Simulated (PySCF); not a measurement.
**C₄H₇F: geometry, spin-spin couplings**

What spin-spin couplings should C₄H₇F (`C=C[C@H](C)F`) show?

The runs use PySCF 2.14.0, with density-fitted response routines of our own; the level of theory stands in each step. All values are computed, except where a source is named. Atoms count from 0, in the outputs and in this text.

## (1) Starting geometry

12 atoms, charge 0, multiplicity 1; geometry from: GFN2-xTB. The atoms were then displaced at random by about 0.01 Å, so the start is not that level's minimum.

Bonds of the start (Å): C0–C1 1.33, C1–C2 1.51, C2–C3 1.48, C2–F4 1.38, C0–H5 1.06, C0–H6 1.09, C1–H7 1.08, C2–H8 1.10, C3–H9 1.09, C3–H10 1.13, C3–H11 1.08.

## (2) Optimising the geometry at PBE0-D3(BJ)/def2-SVP

The job: settings as JSON, then the geometry in Å.

```
{"job": {"xc": "PBE0", "basis": "def2-SVP", "d3": "d3bj", "grid": 1, "shake": 0.01, "kind": "geom"}, "charge": 0, "multiplicity": 1}
C      1.942440     0.371670    -0.072760
C      0.868270    -0.380110    -0.288420
C     -0.401920    -0.355320     0.526540
C     -1.547420     0.123710    -0.284970
F     -0.237070     0.475570     1.616870
H      2.793010     0.352900    -0.704080
H      1.953550     1.101900     0.735720
H      0.862470    -1.083170    -1.103690
H     -0.577880    -1.346590     0.973350
H     -1.762000    -0.563640    -1.096670
H     -2.474770     0.157700     0.357120
H     -1.378980     1.117120    -0.668030
```

Command:

```bash
$ OMP_NUM_THREADS=1 python probes_run.py task.json out
```

One launch serves the whole session: the jobs run in the order shown.

Standard output:

```text
step   0  E = -255.97889073  max force = 0.035446
step   1  E = -255.98260164  max force = 0.005865
step   2  E = -255.98267461  max force = 0.002264
step   3  E = -255.98269195  max force = 0.002014
step   4  E = -255.98272998  max force = 0.000313
step   5  E = -255.98273398  max force = 0.000260
optimisation converged
```

Run time: 35 s. Hardware: 1 thread of Arm Neoverse N1, shared host; peak memory 0.43 GiB.

Along the way:

```tsv
step	energy from step 0 (eV)	largest force component (eV/Å)
0	0.0000	1.8227
1	-0.1010	0.3016
2	-0.1030	0.1164
3	-0.1034	0.1036
4	-0.1045	0.0161
5	-0.1046	0.0134
```

Close pairs (by a distance rule), those that changed most:

```tsv
bond	before (Å)	after (Å)	change (Å)
C0–H5	1.059	1.093	+0.033
C2–C3	1.483	1.516	+0.033
C3–H10	1.128	1.099	-0.029
C3–H11	1.078	1.100	+0.022
C1–H7	1.077	1.097	+0.020
C3–H9	1.085	1.100	+0.015
C1–C2	1.509	1.497	-0.012
C2–H8	1.101	1.108	+0.006
```

The next job starts from the end point, and lists it.

```tsv
at the end point	value
point group (found at 0.08 Å tolerance)	C1
rotational constants (GHz, main isotopes)	8.129, 4.076, 3.067
dipole moment (D)	1.69
```

## (3) Spin-spin couplings: B3LYP/6-31G*

The job: settings as JSON, then the geometry in Å.

```
{"job": {"kind": "j", "xc": "B3LYP", "basis": "6-31G*"}, "charge": 0, "multiplicity": 1}
C      1.871841     0.374227    -0.106455
C      0.806827    -0.393842    -0.325422
C     -0.417889    -0.401444     0.536268
C     -1.662481     0.030387    -0.213566
F     -0.242921     0.431679     1.620722
H      2.739558     0.350174    -0.770187
H      1.902914     1.048039     0.753132
H      0.776319    -1.075451    -1.183863
H     -0.566364    -1.424398     0.933992
H     -1.864686    -0.647340    -1.056110
H     -2.533140     0.021955     0.457573
H     -1.527650     1.047887    -0.609340
```

With the program's defaults for keys left out, this is: B3LYP/6-31G* indirect spin-spin coupling, non-relativistic, gas phase.

Standard output:

```text
coarse grid: 9776 points
cycle   1  E = -256.4047795866  dE =  3.746e-01  |g| = 5.902e-01  |ddm| = 2.972e+00
cycle   2  E = -256.3583011126  dE =  4.648e-02  |g| = 8.038e-01  |ddm| = 1.207e+00
cycle   3  E = -256.4738591093  dE = -1.156e-01  |g| = 1.042e-01  |ddm| = 7.219e-01
cycle   4  E = -256.4761901080  dE = -2.331e-03  |g| = 3.097e-02  |ddm| = 1.148e-01
cycle   5  E = -256.4763880293  dE = -1.979e-04  |g| = 1.426e-02  |ddm| = 3.465e-02
cycle   6  E = -256.4764382772  dE = -5.025e-05  |g| = 2.197e-03  |ddm| = 1.290e-02
cycle   7  E = -256.4764393980  dE = -1.121e-06  |g| = 3.812e-04  |ddm| = 2.088e-03
final grid: 94040 points
cycle   8  E = -256.4487375951  dE = -1.407e-05  |g| = 6.426e-03  |ddm| = 1.517e-02
cycle   9  E = -256.4487305235  dE =  7.072e-06  |g| = 8.989e-03  |ddm| = 1.269e-02
cycle  10  E = -256.4487469132  dE = -1.639e-05  |g| = 9.966e-04  |ddm| = 7.245e-03
cycle  11  E = -256.4487471231  dE = -2.099e-07  |g| = 1.930e-04  |ddm| = 9.366e-04
cycle  12  E = -256.4487471302  dE = -7.091e-09  |g| = 1.054e-04  |ddm| = 2.384e-04
cycle  13  E = -256.4487471329  dE = -2.707e-09  |g| = 1.052e-05  |ddm| = 9.387e-05
cycle  14  E = -256.4487471329  dE = -2.262e-11  |g| = 3.946e-06  |ddm| = 1.270e-05
converged SCF energy = -256.4487471329

Indirect spin-spin couplings (Hz)
  i      j    bonds     total        FC       PSO       DSO        SD
  0 C    1 C    1     88.627    96.816    -8.341     0.152         -
  0 C    2 C    2     -2.979    -2.745    -0.210    -0.025         -
  0 C    3 C    3      4.339     4.288     0.112    -0.062         -
  0 C    4 F    3     10.452    12.287    -1.737     0.024    -0.122
  0 C    5 H    1    168.375   167.499     0.247     0.630         -
  0 C    6 H    1    170.088   169.263     0.112     0.712         -
  0 C    7 H    2     -4.175    -2.498    -1.167    -0.510         -
  0 C    8 H    3      6.925     7.129     0.193    -0.397         -
  0 C    9 H    4      0.199     0.285     0.195    -0.281         -
  0 C   10 H    4      1.527     1.646     0.251    -0.371         -
  0 C   11 H    4     -0.335    -0.341     0.060    -0.055         -
  1 C    2 C    1     62.719    63.870    -1.427     0.275         -
  1 C    3 C    2     -2.037    -1.920    -0.133     0.016         -
  1 C    4 F    2     19.625    22.150    -2.699    -0.021     0.195
  1 C    5 H    2     -3.270    -1.534    -1.257    -0.479         -
  1 C    6 H    2     -5.038    -3.197    -1.425    -0.416         -
  1 C    7 H    1    159.255   158.176     0.150     0.928         -
  1 C    8 H    2     -4.867    -4.755    -0.091    -0.021         -
  1 C    9 H    3      0.885     0.898    -0.078     0.065         -
  1 C   10 H    3      6.748     6.924     0.249    -0.425         -
  1 C   11 H    3      2.416     2.351    -0.019     0.084         -
  2 C    3 C    1     53.193    53.660    -0.703     0.237         -
  2 C    4 F    1   -197.722  -235.415    20.701     0.967    16.025
  2 C    5 H    3      7.739     7.982     0.182    -0.425         -
  2 C    6 H    3      5.489     5.553    -0.051    -0.013         -
  2 C    7 H    2     10.855    10.944    -0.027    -0.063         -
  2 C    8 H    1    163.319   162.423    -0.363     1.259         -
  2 C    9 H    2      2.409     2.353     0.077    -0.021         -
  2 C   10 H    2     -4.611    -4.484    -0.086    -0.042         -
  2 C   11 H    2     -4.856    -4.762    -0.076    -0.017         -
  3 C    4 F    2     22.180    23.561    -1.660    -0.058     0.337
  3 C    5 H    4     -2.012    -1.914     0.194    -0.291         -
  3 C    6 H    4     -1.887    -1.823     0.154    -0.218         -
  3 C    7 H    3      1.369     1.344     0.057    -0.032         -
  3 C    8 H    2     -1.944    -1.857     0.051    -0.138         -
  3 C    9 H    1    138.970   137.281     0.981     0.708         -
  3 C   10 H    1    144.915   143.318     0.878     0.718         -
  3 C   11 H    1    145.877   144.320     0.817     0.739         -
  4 F    5 H    4      3.001     4.056     0.458    -1.397    -0.116
  4 F    6 H    4      2.711     2.775    -1.392     1.297     0.031
  4 F    7 H    3     16.684    19.273    -0.477    -2.032    -0.080
  4 F    8 H    2     47.471    44.507     6.880    -0.806    -3.110
  4 F    9 H    3     40.576    42.845    -0.149    -2.013    -0.108
  4 F   10 H    3      6.147     5.814     0.819    -0.108    -0.379
  4 F   11 H    3      6.819     6.550     0.836    -0.197    -0.370
  5 H    6 H    2     -0.015     1.291     1.946    -3.253         -
  5 H    7 H    3     10.566    11.265    -0.106    -0.593         -
  5 H    8 H    4     -3.573    -2.878     0.916    -1.611         -
  5 H    9 H    5     -0.301     0.090     0.517    -0.908         -
  5 H   10 H    5     -0.295     0.259     0.830    -1.384         -
  5 H   11 H    5     -0.158     0.172     0.384    -0.715         -
  6 H    7 H    3     15.299    17.065     1.347    -3.113         -
  6 H    8 H    4     -3.597    -2.973     0.768    -1.391         -
  6 H    9 H    5     -0.485     0.046     0.743    -1.274         -
  6 H   10 H    5     -0.715    -0.270     0.698    -1.143         -
  7 H    8 H    3      2.223     2.412     0.127    -0.316         -
  7 H    9 H    4      0.845     0.508    -0.675     1.013         -
  7 H   10 H    4     -0.428     0.171     0.949    -1.548         -
  7 H   11 H    4     -0.410    -0.128     0.282    -0.563         -
  8 H    9 H    3      1.336     1.561     0.072    -0.298         -
  8 H   10 H    3      4.417     4.678     0.027    -0.287         -
  8 H   11 H    3     11.717    12.883     1.631    -2.798         -
  9 H   10 H    2    -15.845   -14.792     1.351    -2.404         -
  9 H   11 H    2    -15.998   -14.959     1.287    -2.325         -
 10 H   11 H    2    -14.188   -13.136     1.282    -2.334         -
```

Wall time 12 s (1 thread of Arm Neoverse N1, shared host); peak memory 0.48 GiB.

This basis has no tight s functions, so the Fermi-contact terms are rough.

A choice of the couplings up to four bonds, sorted by the number of bonds, with means over like pairs; isotopes 13C, 19F, 1H:

```tsv
pair	bonds	J (Hz)	Fermi contact (Hz)	dihedral (°)
C2–F4	1	-197.7	-235.4	–
C0–H6	1	170.1	169.3	–
C0–H5	1	168.4	167.5	–
C2–H8	1	163.3	162.4	–
C1–H7	1	159.3	158.2	–
C3–H9	1	143.3	141.6	–
C0–C1	1	88.6	96.8	–
C1–C2	1	62.7	63.9	–
C2–C3	1	53.2	53.7	–
F4–H8	2	47.5	44.5	–
C3–F4	2	22.2	23.6	–
C1–F4	2	19.6	22.1	–
H9–H10	2	-15.3	-14.3	–
C2–H7	2	10.9	10.9	–
C1–H6	2	-5.0	-3.2	–
C1–H8	2	-4.9	-4.8	–
C0–H7	2	-4.2	-2.5	–
C1–H5	2	-3.3	-1.5	–
F4–H9	3	17.8	18.4	–
F4–H7	3	16.7	19.3	177
H6–H7	3	15.3	17.1	-180
H5–H7	3	10.6	11.3	0
C0–F4	3	10.5	12.3	-4
C2–H5	3	7.7	8.0	-179
C0–H8	3	6.9	7.1	-121
H8–H9	3	5.8	6.4	–
C2–H6	3	5.5	5.6	1
H6–H8	4	-3.6	-3.0	–
H5–H8	4	-3.6	-2.9	–
F4–H5	4	3.0	4.1	–
F4–H6	4	2.7	2.8	–
C3–H5	4	-2.0	-1.9	–
C3–H6	4	-1.9	-1.8	–
```

The spin-dipole term was solved for some atoms only; pairs without it lack that part.

## (4) Summary of results

```
                                    quantity                     value
                                 point group                        C1
        rotational constants (main isotopes)      8.13, 4.08, 3.07 GHz
largest coupling of the table (B3LYP/6-31G*)  ¹J(C,F) C2–F4, -197.7 Hz
```

In words: Over 5 steps the energy fell by 0.105 eV; of the close pairs, C0–H5 changed most, 1.059 to 1.093 Å. No frequency check was run at this level, so the end point may be a saddle. In the run at B3LYP/6-31G*, the largest coupling of the table is C2–F4, -197.7 Hz, of which the Fermi-contact term gives -235.4 Hz. Couplings across rotatable bonds belong to this one conformer; where others are populated, the observed values are averages. Couplings from bases without tight functions are rough.
